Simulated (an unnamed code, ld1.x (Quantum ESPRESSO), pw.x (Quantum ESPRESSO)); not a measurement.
# Re: does the TM potential hold in the solid?

ld1.x (Quantum ESPRESSO) 7.5 input, shortened:

```
&input
   title='Re', zed=75., rel=1, dft='PBE', iswitch=3,
   config='[Xe] 4f14 5d5 6s2 6p0'
 /
 &inputp
   pseudotype=2, tm=.true., lloc=1,
   nlcc=.true., new_core_ps=.true., rcore=1.65
 /
3
6S  1  0   2.00   0.00  2.15  2.15  0.0
5D  3  2   5.00   0.00  2.10  2.10  0.0
6P  2  1   0.00   0.00  4.40  4.40  0.0
 &test
   configts(1)='5d5 6s2 6p0'
 /
```

Crystal test: diamond Re in pw.x 7.5, no spin, 8³ k-points, Fermi–Dirac smearing 0.01 Ry, cutoffs 50/200 Ry. The reference is all-electron LAPW (unnamed code) with the same functional, mesh and smearing; V0 and B0 come from Birch–Murnaghan fits to the pressures at five volumes. Errors are pseudo minus all-electron; Δ is the rms difference of the E(V) curves that follow from these fits, minima aligned, over ±6 % about the mean V0. Mesh and smearing are coarse, so the numbers serve the comparison and aren't converged zero-temperature values; the lattice is a test structure that the element need not adopt.

All-electron: a0 = 5.652 Å (V0 = 22.57 Å³/atom), B0 = 176.6 GPa.

Task: How far does the potential miss the all-electron equation of state?

Result: mean pressure error (GPa): +17.66. The pressure does not cross zero within the volumes sampled, so no fit is given. The largest radius (4.40 bohr) exceeds half the bond length (2.31 bohr), so the spheres overlap, which is one possible source of error among others. This is a poor potential for the solid. Atomic configuration tests: 1 of 7 tests not solved or not reliable.

```csv
V (Å³/atom),P all-electron (GPa),P pseudo (GPa)
21.456,9.93,32.65
22.020,4.57,24.43
22.585,-0.13,17.22
23.150,-4.26,10.89
23.714,-7.88,5.36
```

Task: At the middle volume, how do free energy and pressure move when the wave cutoff is lowered (ecutrho kept at four times it)?

Result:

```csv
cutoff (Ry),shift of F (meV/atom),shift of P (GPa)
22,+2016.9,-55.78
30,+199.2,-9.45
40,+3.9,+0.01
```

Input at the middle volume:

```
&control
  calculation='scf', prefix='x', pseudo_dir='./', outdir='./tmp', tstress=.true., disk_io='low'
/
&system
  ibrav=0, nat=2, ntyp=1, ecutwfc=50, ecutrho=200, nbnd=15,
  occupations='smearing', smearing='fd', degauss=0.01
/
&electrons
  conv_thr=1e-09, mixing_beta=0.4, electron_maxstep=70
/
ATOMIC_SPECIES
Re 1.0 Re.UPF
CELL_PARAMETERS angstrom
  0.00000000 2.82665864 2.82665864
  2.82665864 0.00000000 2.82665864
  2.82665864 2.82665864 0.00000000
ATOMIC_POSITIONS crystal
Re 0.0000 0.0000 0.0000
Re 0.2500 0.2500 0.2500
K_POINTS automatic
8 8 8 0 0 0
```

```bash
pw.x < Re.scf.in > Re.scf.out
```

Lines of the output:

```
Message from routine setup:
     using ibrav=0 with symmetry is DISCOURAGED, use correct ibrav instead
     lattice parameter (alat)  =       7.5542  a.u.
     unit-cell volume          =     304.8223 (a.u.)^3
     number of electrons       =        14.00
     number of Kohn-Sham states=           15
     kinetic-energy cutoff     =      50.0000  Ry
     charge density cutoff     =     200.0000  Ry
     scf convergence threshold =      1.0E-09
     Exchange-correlation= PBE
     number of k points=    29  Fermi-Dirac smearing, width (Ry)=  0.0100
     iteration #  1     ecut=    50.00 Ry     beta= 0.40
     total energy              =     -88.48178863 Ry
     estimated scf accuracy    <       0.04653142 Ry
     iteration #  2     ecut=    50.00 Ry     beta= 0.40
     total energy              =     -88.48037716 Ry
     estimated scf accuracy    <       0.00994438 Ry
     iteration #  3     ecut=    50.00 Ry     beta= 0.40
     total energy              =     -88.48071485 Ry
     estimated scf accuracy    <       0.00070282 Ry
     iteration #  4     ecut=    50.00 Ry     beta= 0.40
     total energy              =     -88.48075923 Ry
     estimated scf accuracy    <       0.00000342 Ry
     iteration #  5     ecut=    50.00 Ry     beta= 0.40
     total energy              =     -88.48076003 Ry
     estimated scf accuracy    <       0.00000039 Ry
     iteration #  6     ecut=    50.00 Ry     beta= 0.40
     total energy              =     -88.48076008 Ry
     estimated scf accuracy    <          2.7E-09 Ry
     iteration #  7     ecut=    50.00 Ry     beta= 0.40
     the Fermi energy is     9.7006 ev
!    total energy              =     -88.48076008 Ry
     estimated scf accuracy    <          2.9E-10 Ry
     smearing contrib. (-TS)   =      -0.00596847 Ry
     The total energy is F=E-TS. E is the sum of the following terms:
     one-electron contribution =      13.99385809 Ry
     hartree contribution      =       5.09348766 Ry
     xc contribution           =     -58.14762171 Ry
     ewald contribution        =     -49.41451566 Ry
     convergence has been achieved in   7 iterations
          total   stress  (Ry/bohr**3)                   (kbar)     P=      172.18
```

The run at the middle volume (29 k-points, 7 iterations) took about 7.6 s on one core of a shared host (Neoverse-V2, 32 threads, 247 GiB, load 20).
